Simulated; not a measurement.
Geometry (Å), basis 6-31G*:
```xyz
10

N      0.01662    -0.03000     1.39162
C     -0.01544    -0.07018    -1.37864
C     -0.00321     1.11295     0.70126
C      0.01979    -1.16820     0.66439
C      0.00496    -1.32736    -0.74026
C     -0.01981     1.14405    -0.68702
H     -0.02882    -0.01569    -2.47238
H     -0.00591     2.03625     1.28068
H      0.03639    -2.06030     1.29842
H     -0.03574     2.10216    -1.20640
```

Output of a run of the program:

```
WARN dft: RAYON_NUM_THREADS=4 ignored (pool sized by the plan → 4); use --threads N
Functional definition: PBE0
integrals: 0.05 GiB planned
1223 factors; their error is unknown
mean field: 0.37 GiB planned
mean field evaluation 1: about -6727.4984 eV, gradient 3.1e1 eV
mean field evaluation 2: about -6726.3604 eV, gradient 3.7e1 eV
mean field evaluation 4: about -6730.1109 eV, gradient 3.1e0 eV
mean field evaluation 8: about -6730.0805 eV, gradient 4.4e-1 eV
mean field evaluation 16: about -6730.0809 eV, gradient 7.0e-5 eV
mean field -6730.08090872 eV, -247.3259115826 hartree, gradient 7.0e-5 eV, S^2 0.000000; 0 other end points of the search recorded, 0 dependent functions left out
reference -6730.08092784 eV, -247.3259122855 hartree; 21, 21 occupied and 77, 77 virtual orbitals, 1223 factors
Total energy: -6730.08092784 eV, -247.3259122855 hartree
```

Write an input that produces this run.

Several could match; the one computed here: 
Input:
```yaml
crystal:
  periodic: [false, false, false]
  atoms:
    - {symbol: N, position_ang: [0.01661981, -0.02999986, 1.39162225]}
    - {symbol: C, position_ang: [-0.01543844, -0.07018388, -1.37864102]}
    - {symbol: C, position_ang: [-0.00321387, 1.11294563, 0.70125942]}
    - {symbol: C, position_ang: [0.01978865, -1.16819845, 0.66438837]}
    - {symbol: C, position_ang: [0.00495939, -1.32735553, -0.74026160]}
    - {symbol: C, position_ang: [-0.01980593, 1.14405432, -0.68702450]}
    - {symbol: H, position_ang: [-0.02881825, -0.01569131, -2.47237714]}
    - {symbol: H, position_ang: [-0.00590766, 2.03625053, 1.28067660]}
    - {symbol: H, position_ang: [0.03638505, -2.06029569, 1.29842183]}
    - {symbol: H, position_ang: [-0.03573655, 2.10216299, -1.20640101]}
basis:
  gaussian:
    orbitals: 6-31G*
hamiltonian:
  xc: {name: PBE0}
total_charge: -1
```
